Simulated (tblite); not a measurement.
C6H8.
SMILES with atom numbers: `[CH3:1][C:2]#[C:3][CH:4]1[CH2:5][CH2:6]1` (hydrogens: H7, H8, H9 on C1; H10 on C4; H11, H12 on C5; H13, H14 on C6)

Computed with GFN2-xTB (tblite), gas phase: Langevin dynamics at 400 K from the optimised GFN2-xTB geometry, time step 0.5 fs, friction 0.01 fs⁻¹, 2000 steps.

Start geometry:
```
atom  x, y, z in Å
C1      2.952    0.130    0.035
C2      1.550    0.071    0.388
C3      0.391    0.022    0.694
C4     -0.997   -0.038    1.034
C5     -1.935   -0.836    0.166
C6     -2.001    0.658    0.153
H7      3.144   -0.500   -0.835
H8      3.238    1.155   -0.202
H9      3.562   -0.223    0.867
H10    -1.186   -0.036    2.102
H11    -2.728   -1.388    0.648
H12    -1.518   -1.332   -0.698
H13    -1.629    1.173   -0.719
H14    -2.841    1.144    0.626
```

The statistics below take the 31 frames saved every 25 fs from 250 to 1000 fs; their kinetic temperature (all 3N coordinates) averages 453 K.

Q: How do the bond lengths spread?

A: 
```json
{"bond": "C1–C2", "start (Å)": "1.447", "mean (Å)": "1.445", "standard deviation (Å)": "0.040", "shortest (Å)": "1.373", "longest (Å)": "1.516"}
{"bond": "C2≡C3", "start (Å)": "1.200", "mean (Å)": "1.207", "standard deviation (Å)": "0.021", "shortest (Å)": "1.163", "longest (Å)": "1.245"}
{"bond": "C3–C4", "start (Å)": "1.430", "mean (Å)": "1.459", "standard deviation (Å)": "0.039", "shortest (Å)": "1.386", "longest (Å)": "1.554"}
{"bond": "C4–C5", "start (Å)": "1.506", "mean (Å)": "1.498", "standard deviation (Å)": "0.032", "shortest (Å)": "1.452", "longest (Å)": "1.590"}
{"bond": "C5–C6", "start (Å)": "1.495", "mean (Å)": "1.498", "standard deviation (Å)": "0.033", "shortest (Å)": "1.431", "longest (Å)": "1.555"}
{"bond": "C4–C6", "start (Å)": "1.506", "mean (Å)": "1.498", "standard deviation (Å)": "0.028", "shortest (Å)": "1.432", "longest (Å)": "1.578"}
{"bond": "C1–H7", "start (Å)": "1.090", "mean (Å)": "1.097", "standard deviation (Å)": "0.033", "shortest (Å)": "1.040", "longest (Å)": "1.158"}
{"bond": "C1–H8", "start (Å)": "1.090", "mean (Å)": "1.097", "standard deviation (Å)": "0.035", "shortest (Å)": "1.040", "longest (Å)": "1.170"}
{"bond": "C1–H9", "start (Å)": "1.090", "mean (Å)": "1.097", "standard deviation (Å)": "0.029", "shortest (Å)": "1.028", "longest (Å)": "1.162"}
{"bond": "C4–H10", "start (Å)": "1.085", "mean (Å)": "1.096", "standard deviation (Å)": "0.035", "shortest (Å)": "1.046", "longest (Å)": "1.193"}
{"bond": "C5–H11", "start (Å)": "1.080", "mean (Å)": "1.085", "standard deviation (Å)": "0.027", "shortest (Å)": "1.032", "longest (Å)": "1.146"}
{"bond": "C5–H12", "start (Å)": "1.079", "mean (Å)": "1.083", "standard deviation (Å)": "0.029", "shortest (Å)": "1.029", "longest (Å)": "1.128"}
{"bond": "C6–H13", "start (Å)": "1.079", "mean (Å)": "1.082", "standard deviation (Å)": "0.040", "shortest (Å)": "0.999", "longest (Å)": "1.149"}
{"bond": "C6–H14", "start (Å)": "1.080", "mean (Å)": "1.090", "standard deviation (Å)": "0.035", "shortest (Å)": "1.010", "longest (Å)": "1.147"}
```

Q: Give the same statistics for bond angles, one of each kind among heavy atoms.

A: 
```
   angle  start (°)  mean (°)  standard deviation (°)  smallest (°)  largest (°)
C1–C2–C3      179.3     167.7                     6.2         154.7        179.7
C2–C3–C4      178.9     165.3                     6.1         153.4        178.1
C3–C4–C5      119.3     119.0                     5.1         109.8        130.9
C5–C4–C6       59.5      60.0                     2.3          54.9         63.7
C4–C5–C6       60.2      60.0                     1.7          56.7         65.9
```

Q: How far does each atom move about its mean position (frames aligned on the start, all atoms weighted alike), and what rms force does it feel?

A: 
```tsv
atom	rms displacement (Å)	rms force (eV/Å)
C1	0.13	2.48
C2	0.20	3.09
C3	0.26	2.78
C4	0.17	2.37
C5	0.15	2.18
C6	0.16	2.34
H7	0.88	1.12
H8	0.85	1.21
H9	0.87	1.03
H10	0.28	1.23
H11	0.27	1.07
H12	0.34	1.12
H13	0.36	1.53
H14	0.29	1.31
```

The displacements run from 0.13 to 0.88 Å, the largest at H7.

Q: How widely does the potential energy scatter, against a harmonic estimate?

A: Mean 0.76 eV above the start, standard deviation 0.143 eV, range 0.44 to 1.06 eV. For 36 classical harmonic modes at 400 K the canonical values are 36kT/2 = 0.62 eV and kT·√(36/2) = 0.146 eV.

The run is classical and short, so these are rough statistics of one trajectory.

The cost below is that of the whole dynamics run. Time: 13 s; peak memory 0.18 GiB. Hardware: Arm Neoverse N1, one thread, shared host.
